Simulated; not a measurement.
One change: `C/N=C(/O)C#N` becomes `CN=C(O)C=N`.

PBE0-D4/def2-TZVP geometries, multiplicity 1. Each molecule was computed in one conformer, which needn't be the lowest.

```json
{"property": "LUMO energy (PBE/def2-TZVPP) / eV", "`C/N=C(/O)C#N`": "-2.56"}
{"property": "HOMO energy (B3LYP/def2-TZVPP) / eV", "`C/N=C(/O)C#N`": "-8.17"}
{"property": "HOMO–LUMO gap (PBE0/def2-TZVPP) / eV", "`C/N=C(/O)C#N`": "6.79"}
{"property": "size of the dipole moment (ωB97M-V/def2-TZVPP) / D", "`C/N=C(/O)C#N`": "2.93"}
{"property": "HOMO–LUMO gap (PBE/def2-TZVPP) / eV", "`C/N=C(/O)C#N`": "4.45"}
{"property": "HOMO energy (PBE/def2-TZVPP) / eV", "`C/N=C(/O)C#N`": "-7.01"}
```

Task: Give the same properties after the change, and the shifts. (Estimate.)

Result: the program gave:
| property | `CN=C(O)C=N` | shift |
| --- | --- | --- |
| LUMO energy (PBE/def2-TZVPP) / eV | -2.76 | -0.20 |
| HOMO energy (B3LYP/def2-TZVPP) / eV | -7.17 | 1.00 |
| HOMO–LUMO gap (PBE0/def2-TZVPP) / eV | 5.61 | -1.18 |
| size of the dipole moment (ωB97M-V/def2-TZVPP) / D | 1.65 | -1.28 |
| HOMO–LUMO gap (PBE/def2-TZVPP) / eV | 3.11 | -1.34 |
| HOMO energy (PBE/def2-TZVPP) / eV | -5.87 | 1.14 |

With PBE0 the HOMO rises by 1.01 eV and the LUMO falls by 0.18 eV, so the gap narrows by about 1.19 eV. PBE moves the HOMO by 1.14 eV and ωB97M-V by 0.86 eV. Dipoles are sizes alone; their direction can turn.

B3LYP here is the variant with VWN-RPA as its local correlation; programs differ in this.

Positive LUMOs are unbound, so they and the gaps depend on the basis.

Wall-clock times of runs on species here (10 to 12 atoms): PBE0-D4/def2-TZVPP single point (2 runs), 2.5 to 3 s each; wB97M-V/def2-TZVPP single point (2 runs), 9.5 to 12 s each; PBE0-D4/def2-TZVP relaxation (2 runs), 24 to 33 s each. They ran on 4 threads of Arm Neoverse V1. The hosts were shared, and the program was a development build.
